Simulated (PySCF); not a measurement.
Predicted microwave data (PBE0-D3(BJ)/def2-SVP geometry optimisation, gas phase (PySCF)) for one isomer of C4H5N:

| Item | Value |
| --- | --- |
| Rotational constants | A = 20901, B = 2585, C = 2449 MHz |
| Dipole components | \|μa\| = 1.34 D, \|μb\| = 1.49 D, \|μc\| = 0.15 D |
| Inertial defect | -13.33 u·Å² |
| κ | -0.99 |

Question: Which candidate fits, each taken in the one conformer that was computed?
A. `[H]/[N:5]=[CH:4]\[CH2:3][C:2]#[CH:1]` with C2–C3–C4–N5 131°
B. `N#CC1CC1`
C. `C#C[C@@H]1CN1`
D. `C/C=C/C#N` ((E)-2-butenenitrile)
E. `[C-:1]#[N+:2][CH2:3][CH:4]=[CH2:5]` with N2–C3–C4–C5 127°

Answer: A. It is [H]/N=C\CC#C, a near-prolate asymmetric top, point group C1. The candidates at the same level (rigid rotor, commonest isotopes):

| SMILES | A (MHz) | B (MHz) | C (MHz) | μa (D) | μb (D) | μc (D) | Δ (u·Å²) | point group | rotor |
| --- | --- | --- | --- | --- | --- | --- | --- | --- | --- |
| C/C=C/C#N | 38178 | 2294 | 2194 | 4.60 | 0.50 | 0.00 | -3.14 | Cs | near-prolate asymmetric top |
| N#CC1CC1 | 16026 | 3442 | 3264 | 4.06 | 0.00 | 0.84 | -23.49 | Cs | near-prolate asymmetric top |
| C#C[C@@H]1CN1 | 17269 | 3399 | 3260 | 0.60 | 0.88 | 0.79 | -22.93 | C1 | near-prolate asymmetric top |
| [H]/N=C\CC#C | 20901 | 2585 | 2449 | 1.34 | 1.49 | 0.15 | -13.33 | C1 | near-prolate asymmetric top |
| [C-]#[N+]CC=C | 20485 | 2761 | 2633 | 3.46 | 1.73 | 0.31 | -15.73 | C1 | near-prolate asymmetric top |

`N#CC1CC1` has C 33 % too high; `C/C=C/C#N` has A 83 % too high; `C#C[C@@H]1CN1` has C 33 % too high; `[C-]#[N+]CC=C` has C 7 % too high. No structure here is proved a minimum.

Timing: 5 timed runs behind this (PBE0-D3(BJ)/def2-SVP geometry optimisation; inputs of 10 atoms) took 13 to 26 s of wall time each (median 15 s), on one thread of AMD EPYC 9R45 or Intel Xeon Platinum 8375C (where recorded). Some hosts were shared with other jobs, which can slow a run.
